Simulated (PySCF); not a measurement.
Isomers of [C4H7O]-.

All values: PBE0/pcSseg-1 (PySCF) at PBE0-D3(BJ)/def2-SVP geometries, gas phase, one conformer each.

**Question.** Rank by HOMO–LUMO gap, lowest first.
A. `[CH2:1]=[C:2]([O-:3])[CH2:4][CH3:5]` (charge -1) with C1–C2–C4–C5 -131°
B. `C/C=C(/C)[O-]`
C. `[CH2:1]=[CH:2][C@H:3]([CH3:4])[O-:5]` (charge -1) with C1–C2–C3–C4 -117°

**Answer.** C (4.97 eV), A (5.28 eV), B (5.51 eV).

**Question.** Rank by HOMO energy, highest first.
A. `[CH2:1]=[CH:2][C@H:3]([CH3:4])[O-:5]` (charge -1) with C1–C2–C3–C4 -117°
B. `C/C=C(/C)[O-]`
C. `[CH2:1]=[C:2]([O-:3])[CH2:4][CH3:5]` (charge -1) with C1–C2–C4–C5 -131°

**Answer.** B (0.67 eV), C (0.47 eV), A (0.31 eV).

All values together:

| SMILES | HOMO (eV) | LUMO (eV) | lowest IAO charge (e) | highest IAO charge (e) | lowest Hirshfeld charge (e) | highest Hirshfeld charge (e) |
| --- | --- | --- | --- | --- | --- | --- |
| C/C=C(/C)[O-] | 0.67 | 6.18 | -0.696 (O) | +0.267 (C) | -0.448 (O) | +0.019 (C) |
| C=C[C@H](C)[O-] | 0.31 | 5.28 | -0.811 (O) | +0.177 (C) | -0.530 (O) | +0.011 (H) |
| CC/C=C\[O-] | 0.58 | 5.66 | -0.672 (O) | +0.141 (C) | -0.449 (O) | +0.017 (H) |
| C=C([O-])CC | 0.47 | 5.74 | -0.688 (O) | +0.273 (C) | -0.440 (O) | +0.022 (C) |

Conformers: `[CH2:1]=[CH:2][C@H:3]([CH3:4])[O-:5]` (charge -1) with C1–C2–C3–C4 -117°; `[CH3:1][CH2:2]/[CH:3]=[CH:4]\[O-:5]` (charge -1) with C1–C2–C3–C4 113°; `[CH2:1]=[C:2]([O-:3])[CH2:4][CH3:5]` (charge -1) with C1–C2–C4–C5 -131°.

Timing: 4 timed runs behind this (PBE0/pcSseg-1 NMR shielding; inputs of 12 atoms) needed 7.5 to 12 s of wall time each, on one thread (processor not recorded).
